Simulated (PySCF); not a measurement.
Isomers of C3H4N2O, mass 84.032 u with the commonest isotopes. Computed with PBE0-D3(BJ)/def2-SVP geometry optimisation, gas phase in PySCF 2.14.0. One conformer each, none proved a minimum here; rigid rotors.

Task: Order these by radius of gyration √(Σ m r²/M), smallest first.
A. `[N:1]#[C:2][CH2:3][C:4]([NH2:5])=[O:6]` with C2–C3–C4–N5 -4°, C3–C4–N5–H 2° and 179°
B. `c1(ncon1)C`
C. `[H]/[N:4]=[C:3](/[O:2][CH3:1])[C:5]#[N:6]` with C1–O2–C3–N4 0°

Result: B (1.489 Å), C (1.753 Å), A (1.774 Å).

Task: Order these by dipole moment, smallest first.
A. `[N:1]#[C:2][CH2:3][C:4]([NH2:5])=[O:6]` with C2–C3–C4–N5 -4°, C3–C4–N5–H 2° and 179° (2-cyanoacetamide)
B. `Cc1ncno1`
C. `[H]/[N:4]=[C:3](/[O:2][CH3:1])[C:5]#[N:6]` with C1–O2–C3–N4 0°
D. `Cc1ncon1`

Result: A (0.91 D), D (1.10 D), B (1.95 D), C (2.84 D).

Task: Order these by rotational constant B, largest first.
A. `Cc1ncon1`
B. `[H]/[N:4]=[C:3](/[O:2][CH3:1])[C:5]#[N:6]` with C1–O2–C3–N4 0°
C. `[N:1]#[C:2][CH2:3][C:4]([NH2:5])=[O:6]` with C2–C3–C4–N5 -4°, C3–C4–N5–H 2° and 179°

Result: A (3728 MHz), B (2462 MHz), C (2387 MHz).

```json
{"SMILES": "Cc1ncon1", "point group": "Cs", "Ia (u·Å²)": "52.22", "Ib (u·Å²)": "135.57", "Ic (u·Å²)": "184.62", "κ": "-0.71", "μa (D)": "0.10", "μb (D)": "1.10", "μc (D)": "0.01"}
{"SMILES": "Cc1ncno1", "point group": "near Cs", "Ia (u·Å²)": "51.71", "Ib (u·Å²)": "134.13", "Ic (u·Å²)": "182.66", "κ": "-0.71", "μa (D)": "1.89", "μb (D)": "0.49", "μc (D)": "0.04"}
{"SMILES": "N#CCC(N)=O", "point group": "near Cs", "Ia (u·Å²)": "54.27", "Ib (u·Å²)": "211.76", "Ic (u·Å²)": "262.77", "κ": "-0.87", "μa (D)": "0.40", "μb (D)": "0.81", "μc (D)": "0.15"}
{"SMILES": "[H]/N=C(\\C#N)OC", "point group": "Cs", "Ia (u·Å²)": "54.40", "Ib (u·Å²)": "205.29", "Ic (u·Å²)": "256.48", "κ": "-0.87", "μa (D)": "2.74", "μb (D)": "0.74", "μc (D)": "0.01"}
```

Timing: 4 timed runs behind this (PBE0-D3(BJ)/def2-SVP geometry optimisation; inputs of 10 atoms) needed 15 to 61 s of wall time each, on one thread of Arm Neoverse V1 (where recorded). Some hosts were shared, so the times are rough.
